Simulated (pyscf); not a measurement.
`[FH]` + `[NH2][SiH2][F]` → `[F][SiH2][F]` + `[NH3]`, a four-centre exchange (singlet surface; F–H, N–Si broken, F–Si, H–N formed). PySCF, gas phase, ωB97X-D3(BJ)/def2-SVP geometries. Correlated levels are frozen-core, on RHF or UHF. ΔMP2 is the change of the MP2 total energy from the triple- to the quadruple-zeta basis. Energies in kcal/mol from the separated reactants.

Small-basis levels: PySCF, no dispersion term, spherical d functions. AM1 to PM7: differences of heats of formation from MOPAC, which are fitted to 298 K values and so differ in kind from electronic energies by zero-point and thermal terms. Cost: rough CPU time at the saddle relative to B3LYP/6-31G*, from one job on a shared machine.

```csv
level,barrier,reaction energy,cost
SVWN5/6-31G*,-20.1,-24.4,1
PBE/6-31G*,-9.4,-26.7,2
B3LYP/3-21G,-19.2,-21.6,0.8
PBE/def2-SVP,-8.1,-19.3,2
B3LYP/def2-SVP,-2.0,-20.3,1
PM3,46.8,-17.6,–
PM6,17.7,-16.4,–
CCSD(T)/def2-TZVPP + ΔMP2(QZVPP),6.7,-18.7,–
```

Against the last row the barrier runs from -26.8 (SVWN5/6-31G*) to +40.1 kcal/mol (PM3); B3LYP/def2-SVP happens to lie closest here (8.7 kcal/mol apart). At SVWN5/6-31G*, PBE/6-31G*, B3LYP/3-21G, PBE/def2-SVP, B3LYP/def2-SVP this geometry lies under one side, so the entry may be no barrier of that level: it is a single point on another level's saddle. CCSD(T)/def2-TZVPP + ΔMP2(QZVPP) has limits of its own. On the reactant side the descent ends in a bound adduct, 8.6 kcal/mol under the separated species and 11.6 kcal/mol under the saddle at ωB97X-D3(BJ)/def2-TZVP. On the product side the descent ends in an adduct with a N–Si contact, 1.3 kcal/mol over the separated species and 20.3 kcal/mol under the saddle at ωB97X-D3(BJ)/def2-TZVP. What is counted as broken (N–Si) persists as a longer contact in the product adduct; parting that adduct is a step of its own. At ωB97X-D3(BJ)/def2-TZVP the barrier from the zero used here is 3.0 kcal/mol. One saddle was located; it need not be the lowest between these sides. The CCSD(T) − MP2 part came from the unnamed code, without density fitting, on the same reference.
